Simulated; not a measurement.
## AsH3, singlet: breathe scan

Starting geometry (PBE0/def2-TZVP stationary point for this spin, not checked as a minimum):

```
atom    x (Å)    y (Å)    z (Å)
  As   0.0002   0.0000  -0.0329
   H   1.2593   0.0140   0.8215
   H  -0.6489   1.0868   0.8116
   H  -0.6239  -1.1021   0.8106
```

From there all distances are scaled together; atoms are numbered as listed. Energies are in kJ/mol, counted from the starting geometry at the same level.

Basis 6-31G (Cartesian d functions). Correlated methods freeze the noble-gas cores and the filled d shells of p-block atoms. Prefix R: restricted or restricted open-shell reference; prefix U: unrestricted. Active spaces: valence = (8e, 7o) chosen from the atoms' valence shells. No spin–orbit coupling is included, and no scalar relativity.

Unrestricted rows (U) aren't spin-pure: their determinants' ⟨S²⟩ exceeds S(S+1) by up to 2.97, so they mix in states of higher spin. Runs in a small pair space aren't shown, since their orbitals change along the scan.

Full CI is exact within this basis and frozen core; it isn't the basis-set limit. The frozen core follows each run's orbitals, which can shift R against U totals by a few meV for light atoms and by up to 0.1 eV past Ca.

```tsv
scale of all distances	full CI	unpaired electrons (full CI)	error RCCSD(T)	error UCCSD(T)	error RCCSDT	error RCCSDT(Q)	error CASSCF (valence space)	error NEVPT2 (valence space)
0.897	103.6	0.02	-0.1	-0.1	0.0	0.0	1.5	2.0
1.000	0.0	0.04	0.0	0.0	0.0	0.0	0.0	0.0
1.138	49.3	0.08	0.2	0.2	0.0	0.0	-3.5	-2.3
1.307	209.8	0.24	0.4	2.8	-0.1	-0.1	-8.2	-3.9
1.517	416.1	0.82	-1.5	21.9*	-2.2	-1.0	-12.8	-4.3
1.761	586.2	2.41	-31.2*	22.4*	-33.2*	-7.1*	-17.4	-4.0
2.037	673.3	4.62	-309.9*	9.3	-251.9*	240.4*	-22.8	-4.3
2.435	703.6	5.76	-927.0*	1.6	-426.6*	1242.1*	-26.5	-4.9
```

An asterisk marks runs whose energy the program itself flagged as in doubt.

Unpaired electrons are Σ n²(2−n)² over natural occupations. Errors are those of relative energies. In total energy the starting point itself misses full CI by: RCCSD(T) 0.7, UCCSD(T) 0.7, RCCSDT 0.2, RCCSDT(Q) 0.0, CASSCF (valence space) 78.6, NEVPT2 (valence space) 18.8 kJ/mol.

Spread of the error over the points with a reference, to 2.435 (largest less smallest): NEVPT2 (valence space) 6.9, UCCSD(T) 22.5, CASSCF (valence space) 28.0, RCCSDT 426.6, RCCSD(T) 927.4, RCCSDT(Q) 1249.2 kJ/mol.

Going outwards, the relative energy of RCCSD(T) first misses by more than 4.2 kJ/mol (1 kcal/mol) at 1.761.

Going outwards, the relative energy of RCCSDT first misses by more than 4.2 kJ/mol (1 kcal/mol) at 1.761.

Going outwards, the relative energy of CASSCF (valence space) first misses by more than 4.2 kJ/mol (1 kcal/mol) at 1.307.

Going outwards, the relative energy of NEVPT2 (valence space) first misses by more than 4.2 kJ/mol (1 kcal/mol) at 1.517.

RCCSD(T) turns over: its perturbative term grows as the gap closes, and it ends 927.0 kJ/mol too low at 2.435. UCCSD(T) is close again at 2.435 (1.6 kJ/mol) but misses by 22.4 kJ/mol at 1.761, where its determinant is a mixture of spins (⟨S²⟩ 2.61). CASSCF lacks dynamic correlation, of which the bound molecule has more, so its curve rises 26.5 kJ/mol too little out to 2.435.

Time and hardware: 174 timed runs behind this (inputs of 4 atoms; 1 unconverged or failed) lasted 0.39 s to 5.4 min of wall time each (median 1.4 s), on one thread of Arm Neoverse V1. Of these: PBE0/6-31G (13 runs), 0.57 to 5 s each; PBE/6-31G (8 runs), 0.51 to 5.5 s each; CCSD(T)/6-31G (13 runs), 0.45 to 6.5 s each; CCSDT(Q)/6-31G (13 runs), 0.87 to 9 s each; CCSDTQ/6-31G (7 runs), 5.5 to 23 s each. Launch command: `dft run in.yaml --threads 1 --pin off --events-out ev --progress --plain --max-ram 2393MiB`. This isn't a like-for-like benchmark. The hosts were shared with other jobs. The program was a development build.
